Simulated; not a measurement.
Job for the program: R-PBE0/def2-TZVPPD on NH3 (SMILES N). Files ending in .json are basis or fitting sets from the Basis Set Exchange.

Input:
```yaml
crystal:
  periodic: [false, false, false]
  atoms:
    - {symbol: N, position_ang: [0.03820228, 0.17655272, 0.30490449]}
    - {symbol: H, position_ang: [-0.23874454, -0.74046460, -0.02745915]}
    - {symbol: H, position_ang: [-0.60024194, 0.85723204, -0.09151782]}
    - {symbol: H, position_ang: [0.96518207, 0.37179989, -0.05658345]}
basis:
  gaussian:
    orbitals: def2-TZVPPD.json
hamiltonian:
  xc: {name: PBE0}
scf: {lower_state_search: off}
```

The head of its log:

```
WARN dft: RAYON_NUM_THREADS=2 ignored (pool sized by the plan → 2); use --threads N
Functional definition: PBE0
these checks for a lower state are left out or cut short: stability, starts, cluster_reference, orbital_swaps, neighbouring_geometries, increment
integrals: 0.01 GiB planned
356 factors; their error is unknown
mean field: 0.16 GiB planned
mean field evaluation 1: about -1532.5381 eV, gradient 5.4e1 eV
mean field evaluation 2: about -1526.3929 eV, gradient 7.2e1 eV
```

Give the final energy of this run.

-56.5172 hartree.
